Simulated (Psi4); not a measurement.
# SCAN/def2-TZVP (sweep point 7) run of B2H5F (diborane mono F)

Aim: the vertical electron affinity of B2H5F (diborane mono F) at SCAN/def2-TZVP (sweep point 7), from 2 runs. The job is set up through a Python script.

The results are computed with Psi4 1.11.

4 further runs of the same task are left out: 4 set aside as unsound or not needed.

### Step 1. Starting point

B2H5F has 8 atoms, charge 0, and is taken as a singlet. The shape is that of a GFN2-xTB optimisation.

Bond lengths: B1–F2 1.338 Å, B1–B5 1.826 Å, B1–H3 1.176 Å, H4–B5 1.301 Å, B5–H6 1.171 Å, B5–H7 1.171 Å, B5–H8 1.304 Å. Some angles: F2–B1–B5 119.3°, F2–B1–H3 116.1°, H3–B1–B5 124.6°, B1–B5–H4 48.0°, B1–B5–H6 121.4°, B1–B5–H7 119.5°, B1–B5–H8 47.8°, H4–B5–H6 110.9°, H4–B5–H7 109.0°, H4–B5–H8 95.7°.

### Step 2. The energy at SCAN/def2-TZVP (sweep point 7)

The input, b2fh5.py:

```python
import psi4

psi4.set_memory('1600 MB')
psi4.set_num_threads(1)
psi4.core.set_output_file('psi4.out', False)

geom = psi4.geometry("""
0 1
B     -0.132740     0.873720    -0.200550
F     -0.261260     1.211590    -1.488750
H     -0.202250     1.754750     0.574700
H      0.963800     0.091750    -0.022450
B      0.136330    -0.877150     0.242810
H      0.194480    -1.712330    -0.575730
H      0.248600    -1.176790     1.369710
H     -0.946950    -0.165540     0.100260
symmetry c1
""")

options = {'basis': 'def2-TZVP', 'puream': True, 'scf_type': 'pk', 'dft_radial_points': 150, 'dft_spherical_points': 974}
psi4.set_options(options)

E = psi4.energy('scan')
print(f'total energy {E:.8f} hartree = {E * 27.211386:.5f} eV')
```

Command:

```console
$ python b2fh5.py
```

psi4.out (excerpt; [...] marks lines left out):

```text
[...]
  Running in c1 symmetry.
[...]
  Nuclear repulsion =   63.204315823451680
[...]
  Multiplicity = 1
[...]
  Nalpha       = 12
  Nbeta        = 12
[...]
    Number of basis functions: 123
[...]
   @RKS iter   1:  -152.40770077329626   -4.46138e-01   4.49485e-03 DIIS/ADIIS
[...]
   @RKS iter   8:  -152.58164428885075   -1.55240e-07   5.92000e-07 DIIS
[...]
    Orbital Energies [Eh]
    ---------------------
    Doubly Occupied:
       1A    -24.490807     2A     -6.708877     3A     -6.638994
       4A     -1.174239     5A     -0.636931     6A     -0.499222
       7A     -0.447164     8A     -0.438562     9A     -0.405159
      10A     -0.361506    11A     -0.334517    12A     -0.322813
[...]
  @RKS Final Energy:  -152.58164428885075
   => Energetics <=
    Nuclear Repulsion Energy =             63.2043158234516795
    One-Electron Energy =                -333.3386496541226052
    Two-Electron Energy =                 137.9899909049052553
    DFT Exchange-Correlation Energy =     -20.4373013630850799
    Empirical Dispersion Energy =           0.0000000000000000
    VV10 Nonlocal Energy =                  0.0000000000000000
    Total Energy =                       -152.5816442888507538
[...]
 Multipole Moments:
 ------------------------------------------------------------------------------------
     Multipole            Electronic (a.u.)      Nuclear  (a.u.)        Total (a.u.)
 ------------------------------------------------------------------------------------
 L = 1.  Multiply by 2.5417464519 to convert [e a0] to [Debye]
 Dipole X            :         -0.6459402            0.6706130            0.0246728
 Dipole Y            :          3.1072781           -3.1401879           -0.0329098
 Dipole Z            :         -3.4555507            3.7714057            0.3158550
 Magnitude           :                                                    0.3185219
[...]
```

On the terminal:

```text
total energy -152.58164429 hartree = -4151.95802 eV
```

It took 93 s on 1 thread of Intel Xeon Platinum 8488C (Sapphire Rapids), shared host; peak memory 0.87 GiB.

### Step 3. The doublet anion

The input, b2fh5.py:

```python
import psi4

psi4.set_memory(1600000000)
psi4.set_num_threads(1)
psi4.set_output_file('psi4.out', False)

molecule = psi4.geometry("""
-1 2
B     -0.132740     0.873720    -0.200550
F     -0.261260     1.211590    -1.488750
H     -0.202250     1.754750     0.574700
H      0.963800     0.091750    -0.022450
B      0.136330    -0.877150     0.242810
H      0.194480    -1.712330    -0.575730
H      0.248600    -1.176790     1.369710
H     -0.946950    -0.165540     0.100260
symmetry c1
""")

options = {'basis': 'def2-TZVP', 'reference': 'uks', 'puream': True, 'scf_type': 'pk', 'dft_radial_points': 150, 'dft_spherical_points': 974, 'maxiter': 150}
psi4.set_options(options)

result = psi4.energy('scan')
print('E =', round(result, 9))
```

Command:

```console
$ python b2fh5.py
```

psi4.out (excerpt; [...] marks lines left out):

```text
[...]
  Running in c1 symmetry.
[...]
  Nuclear repulsion =   63.204315823451680
[...]
  Multiplicity = 2
[...]
  Nalpha       = 13
  Nbeta        = 12
[...]
    Number of basis functions: 123
[...]
   @UKS iter   1:  -152.16362993451042   -2.02067e-01   6.23656e-03 ADIIS/DIIS
[...]
   @UKS iter  10:  -152.53999773759040   -2.00505e-08   4.15125e-07 DIIS
[...]
   @S^2 Observed:                7.586743624E-01
[...]
    Orbital Energies [Eh]
    ---------------------
    Alpha Occupied:
       1A    -24.259597     2A     -6.437436     3A     -6.381541
       4A     -0.948018     5A     -0.395990     6A     -0.275571
       7A     -0.222911     8A     -0.213891     9A     -0.177665
      10A     -0.133028    11A     -0.106142    12A     -0.094579
      13A      0.135536
    Alpha Virtual:
      14A      0.196415    15A      0.228571    16A      0.230544
      17A      0.253830    18A      0.282888    19A      0.291030
      20A      0.292516    21A      0.306412    22A      0.332784
      23A      0.356600    24A      0.395858    25A      0.422847
[...]
  @UKS Final Energy:  -152.53999773759040
   => Energetics <=
    Nuclear Repulsion Energy =             63.2043158234516795
    One-Electron Energy =                -338.9511201369788296
    Two-Electron Energy =                 143.8902301412415454
    DFT Exchange-Correlation Energy =     -20.6834235653047891
    Empirical Dispersion Energy =           0.0000000000000000
    VV10 Nonlocal Energy =                  0.0000000000000000
    Total Energy =                       -152.5399977375903973
[...]
 Multipole Moments:
 ------------------------------------------------------------------------------------
     Multipole            Electronic (a.u.)      Nuclear  (a.u.)        Total (a.u.)
 ------------------------------------------------------------------------------------
 L = 1.  Multiply by 2.5417464519 to convert [e a0] to [Debye]
 Dipole X            :         -0.8889224            0.6706130           -0.2183094
 Dipole Y            :          4.2710567           -3.1401879            1.1308688
 Dipole Z            :         -4.6869544            3.7714057           -0.9155487
 Magnitude           :                                                    1.4713098
[...]
```

Standard output:

```text
E = -152.539997738
```

Wall time 2.7 min (1 thread of Intel Xeon Platinum 8488C (Sapphire Rapids), shared host); peak memory 0.87 GiB.

### Step 4. Summary of results

At SCAN/def2-TZVP (sweep point 7):

| quantity | value |
| --- | --- |
| singlet B2H5F: total energy | -152.58164 Eh |
| singlet B2H5F: dipole moment | 0.81 D |
| singlet B2H5F: HOMO energy | -8.78 eV |
| singlet B2H5F: LUMO energy | -1.47 eV |
| singlet B2H5F: HOMO–LUMO gap | 7.32 eV |
| doublet anion: total energy | -152.54000 Eh |
| doublet anion: HOMO energy (highest over α and β) | 3.69 eV |
| doublet anion: LUMO energy (lowest over α and β) | 5.34 eV |
| doublet anion: ⟨S²⟩ | 0.759 |
| vertical electron affinity (to the doublet anion) | -1.133 eV |

The anion lies 1.13 eV (109 kJ/mol) above the neutral: the electron isn't bound at this level, and such a value depends on the basis. Without diffuse functions anions come out too high. The HOMO (doublet anion) lies at positive energy, 3.69 eV, as semi-local functionals often give for anions; only total energies tell whether the electron is bound.
